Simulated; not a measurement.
Geometry optimisation, RKS PBE0-D4/def2-SVP.

input.yaml

```yaml
crystal:
  periodic: [false, false, false]
  atoms:
    - { symbol: C, position_ang: [0.548, -0.6741, -1.1609] }
    - { symbol: C, position_ang: [0.5856, -0.7632, 0.1534] }
    - { symbol: O, position_ang: [-0.0587, 0.0025, 1.1466] }
    - { symbol: C, position_ang: [-0.7861, 1.0659, 0.9192] }
    - { symbol: O, position_ang: [-1.23886, 1.90979, 1.7211] }
    - { symbol: H, position_ang: [-0.101, 0.1495, -1.6559] }
    - { symbol: H, position_ang: [1.0699, -1.3028, -1.8212] }
    - { symbol: H, position_ang: [1.2316, -1.5103, 0.6203] }
    - { symbol: H, position_ang: [-0.80022, 1.26145, -0.23066] }
basis:
  gaussian: { orbitals: def2-SVP }
hamiltonian:
  xc: pbe0
  dispersion: d4
relax:
  f_tol: 0.015
  max_steps: 40
```

Launched with:

```bash
$ dft run input.yaml --threads 1 --pin off --max-ram 2048MiB --backend cpu --events-out ev --progress --plain --runs-dir out
```

Task: Where does it end, and by what steps?

Result: The run converged. After 15 steps the energy has fallen by 0.656 eV; H9 moved furthest, 0.78 Å.

| step | energy less start (eV) | largest force component (eV/Å) | accepted |
| --- | --- | --- | --- |
| 0 | 0.0000 | 4.648 | yes |
| 1 | -0.1415 | 4.752 | yes |
| 2 | -0.4080 | 2.900 | yes |
| 3 | -0.5554 | 0.489 | yes |
| 4 | -0.5712 | 0.496 | yes |
| 5 | -0.5779 | 0.428 | yes |
| 6 | -0.5990 | 0.379 | yes |
| 7 | -0.6061 | 0.466 | yes |
| 8 | -0.6241 | 0.262 | yes |
| 9 | -0.6279 | 0.889 | yes |
| 10 | -0.6543 | 0.200 | yes |
| 11 | -0.6559 | 0.072 | yes |
| 12 | -0.6562 | 0.044 | yes |
| 13 | -0.6563 | 0.016 | yes |
| 14 | -0.6563 | 0.023 | yes |
| 15 | -0.6563 | 0.009 | yes |

```xyz
9
Properties=species:S:1:pos:R:3
C 0.392 -0.694 -1.158
C 0.574 -0.738 0.160
O -0.218 -0.123 1.087
C -0.669 1.133 0.862
O -1.503 1.639 1.539
H -0.446 -0.169 -1.622
H 1.091 -1.219 -1.811
H 1.380 -1.305 0.633
H -0.151 1.616 0.002
```

Whether the end is a true minimum wasn't checked by a vibrational analysis.

Time of the run: 58 s on 1 thread of Arm Neoverse V1 (shared host), peak memory 0.17 GiB.
